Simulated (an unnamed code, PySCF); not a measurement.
Species: C2H7BN, net charge 0, doublet state. It need not be the lowest isomer of its formula. 
Structure (B3LYP-D3(BJ)/def2-TZVP (unnamed code) minimum search):
SMILES: CB(C)[NH]
```xyz
11

B     -0.0415     0.1222     0.0177
C      1.5149    -0.2101     0.0391
C     -1.0924    -1.0675    -0.0962
N     -0.4692     1.4330    -0.0211
H      1.7229    -0.9337     0.8327
H      1.7955    -0.6918    -0.9027
H      2.1550     0.6600     0.1803
H     -2.1314    -0.7426    -0.1352
H     -0.8825    -1.6637    -0.9891
H     -0.9677    -1.7368     0.7607
H     -0.7345     2.1318     0.6550
```
Charge 0, spin multiplicity 2.


Property: enthalpy of formation at 298 K (from the atomisation energy, B3LYP-D3(BJ)/def2-TZVP harmonic zero-point and thermal terms from the unnamed code, and the atoms' enthalpies of formation in the G2/97 table, which holds older values for B and Si; no spin-orbit terms, and no core term in the frozen-core levels), in eV. Cores are frozen in the correlated levels unless marked. Open shells are spin-unrestricted. No spin-orbit coupling. Non-relativistic. The coupled-cluster limit lacks core correlation, which all-electron functionals hold. CBS(X,Y): correlation extrapolated as X^-3; Hartree-Fock from the larger set. The bracket is a focal-point correction in the basis named.

```tsv
level	program	enthalpy of formation at 298 K (eV)
HF/STO-3G	unnamed code	3.37
HF/6-31G	unnamed code	12.51
HF/aug-cc-pVDZ	unnamed code	11.61
HF/def2-TZVPD	PySCF	11.16
```

**Question.** Predict the RI-MP2/CBS(cc-pVTZ,cc-pVQZ)+[CCSD(T)-MP2]/cc-pVTZ result (unnamed code).

**Answer.** 0.70 eV
